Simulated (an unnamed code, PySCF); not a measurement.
System: 4,4-dimethylpent-1-ene, C$_{7}$H$_{14}$, charge 0, multiplicity 1. SMILES: C=CCC(C)(C)C
Geometry from a B3LYP-D3(BJ)/def2-TZVP (unnamed code) optimisation:
```
C
C 1 1.5320
H 2 1.0906 1 111.31
H 2 1.0922 3 108.18 1 121.72
H 2 1.0926 3 107.76 4 116.42
C 1 1.5329 2 109.38 3 -179.42
H 6 1.0922 1 110.85 2 -59.43
H 6 1.0924 7 107.88 1 -121.79
H 6 1.0926 7 107.90 8 -116.35
C 1 1.5333 2 109.67 3 60.93
H 10 1.0909 1 111.67 2 -56.70
H 10 1.0921 11 107.53 1 -121.33
H 10 1.0928 11 108.10 12 -116.14
C 1 1.5507 2 110.03 3 -61.01
H 14 1.0938 1 108.45 2 -60.58
H 14 1.0962 15 106.77 1 115.75
C 14 1.4966 15 109.18 16 117.57
C 17 1.3271 14 124.95 15 7.73
H 18 1.0826 17 121.77 14 -179.81
H 18 1.0845 19 116.81 17 -179.84
H 17 1.0863 18 118.60 19 -0.01
```

PBE beside other levels, property by property. Correlated levels leave the core frozen unless marked. Open shells are spin-unrestricted. No spin-orbit coupling. No relativistic terms. CBS(X,Y): correlation extrapolated as X^-3; Hartree-Fock from the larger set. [CCSD(T)-MP2]/basis is that difference in the basis named. Rows marked 298 K are enthalpies with B3LYP-D3(BJ) harmonic zero-point and thermal terms. Enthalpies of formation rest on the atoms' values in the G2/97 table (older ones for B and Si), with no core term in the frozen-core levels. Frequencies are from the unnamed code or PySCF. The coupled-cluster column (unnamed code) is a level with limits of its own: (a) RI-MP2/CBS(aug-cc-pVTZ,aug-cc-pVQZ)+[CCSD(T)-MP2]/aug-cc-pVTZ; (b) RI-MP2/CBS(cc-pVTZ,cc-pVQZ)+[CCSD(T)-MP2]/cc-pVTZ.

| property | PBE/def2-TZVPD (unnamed code) | SVWN5/def2-TZVPD (unnamed code) | B3LYP-D3(BJ)/def2-TZVPD (unnamed code + dftd3) | HSE06/def2-TZVPD (unnamed code) | coupled cluster | measured |
|---|---|---|---|---|---|---|
| enthalpy of formation at 298 K by atomisation (kcal/mol) | -40.8 | -283.6 | -18.1 | -22.1 | -16.2 (a) | -19.5 |
| C-H bond dissociation enthalpy, 298 K, to [CH2]C(C)(C)CC=C + H atom (kcal/mol) | 97.5 | 110.3 | 99.8 | 97.7 | 102.7 (b) | - |
| C-C bond dissociation enthalpy, 298 K, to [CH3] (CH3) + C=CC[C](C)C (kcal/mol) | 79.6 | 100.1 | 79.7 | 79.9 | 88.1 (b) | - |

Measured values: CRC Handbook, as tabulated in the package chemicals; they hold spin-orbit effects, and any other conformers, which all levels lack, and core correlation, which the frozen-core levels lack. This is an older compilation, not checked against later work.

As the rows show:
- enthalpy of formation at 298 K by atomisation: PBE lies 21.3 kcal/mol below the measured value.
- C-H bond dissociation enthalpy, 298 K, to [CH2]C(C)(C)CC=C + H atom: PBE lies 5.2 kcal/mol below coupled cluster.
- C-C bond dissociation enthalpy, 298 K, to [CH3] (CH3) + C=CC[C](C)C: PBE lies 8.5 kcal/mol below coupled cluster.
